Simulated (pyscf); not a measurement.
Four-centre exchange: `[NH2][Al]([NH2])[NH][Al]([NH2])[NH2]` + `[OH2]` -> `[NH3]` + `[NH2][Al]([NH2])[NH][Al]([NH2])[OH]`

Gas phase, singlet surface, charge 0. Bonds broken: N1–Al2, O17–H18. Bonds formed: N1–H18, Al2–O17. Optimised with ωB97X-D3(BJ)/def2-SVP in PySCF.

Transition state (Å):

```xyz
19

N      0.8948    -0.1481    -0.8725
Al     0.8290     1.6647    -1.4697
N     -0.0710     2.1161    -2.9520
N      0.8935     2.7536    -0.0281
Al     0.6254     2.1697     1.6317
N     -0.5290     2.9054     2.7712
N      1.4810     0.6872     2.1731
H      0.3133    -0.8605    -1.3095
H      0.9121    -0.3099     0.1368
H     -0.9833     2.5567    -2.9747
H      0.2225     1.8847    -3.8944
H      0.8078     3.7502    -0.2157
H     -1.2042     3.6209     2.5250
H     -0.6181     2.6750     3.7546
H      1.2835     0.1801     3.0293
H      2.3832     0.3964     1.8107
O      2.5908     1.0761    -2.0757
H      2.1746     0.2063    -1.5236
H      3.3716     1.4424    -1.6436
```

One imaginary mode, 577i cm⁻¹; descent along it reached the two sides named, in the forms told below.

| bond | change | reactant side (Å) | saddle | product side |
|---|---|---|---|---|
| N1–Al2 | breaks | 1.864 | 1.910 | 2.027 |
| O17–H18 | breaks | 1.009 | 1.111 | 2.7 |
| N1–H18 | forms | 1.822 | 1.479 | 1.018 |
| Al2–O17 | forms | 2.022 | 1.954 | 1.763 |

Electronic energies relative to the separated reactants (kcal/mol):

```tsv
level	barrier	reaction energy	reverse barrier
ωB97X-D3(BJ)/def2-TZVP	-13.5	-12.6	-0.9
PBE/def2-TZVP	-14.7	-13.1	-1.6
r²SCAN/def2-TZVP	-15.3	-13.6	-1.6
B3LYP-D3(BJ)/def2-TZVP	-13.0	-13.3	0.3
PBE0-D3(BJ)/def2-TZVP	-15.2	-12.5	-2.6
M06-2X/def2-TZVP	-14.0	-12.7	-1.3
ωB97M-D3(BJ)/def2-TZVP	-12.8	-13.0	0.2
HF/def2-TZVP	-0.1	-14.1	14.0
```

With ωB97M-D3(BJ)/def2-TZVP energies and thermal terms (ideal gas, 1 atm, RRHO with modes under 100 cm⁻¹ raised to 100, one conformer, R ln 2 for rigid chiral ones), in kcal/mol:

```csv
T (K),ΔH‡,ΔG‡,ΔH,ΔG
298,-13.4,-1.8,-12.6,-12.7
600,-13.6,10.0,-12.9,-12.7
900,-13.1,21.8,-13.1,-12.5
1200,-12.4,33.3,-13.2,-12.3
```

On the reactant side the descent ends in an adduct with a Al–O contact, 15.2 kcal/mol under the separated species and 1.7 kcal/mol under the saddle at ωB97X-D3(BJ)/def2-TZVP. On the product side the descent ends in an adduct with a Al–N contact (not fully relaxed), 30.0 kcal/mol under the separated species and 29.1 kcal/mol under the saddle at ωB97X-D3(BJ)/def2-TZVP. At ωB97X-D3(BJ), PBE, r²SCAN, B3LYP-D3(BJ), PBE0-D3(BJ), M06-2X, ωB97M-D3(BJ) the saddle lies under the separated reactants, which points to a path from their complex (located at ωB97X-D3(BJ) alone). At ωB97X-D3(BJ), PBE, r²SCAN, PBE0-D3(BJ), M06-2X the saddle lies under the separated products, which points to a path from their complex (located at ωB97X-D3(BJ) alone). What is counted as formed (Al–O) is already present as a longer contact in the reactant adduct; forming that adduct is a step of its own. What is counted as broken (Al–N) persists as a longer contact in the product adduct; parting that adduct is a step of its own. One saddle was located; it need not be the lowest between these sides.
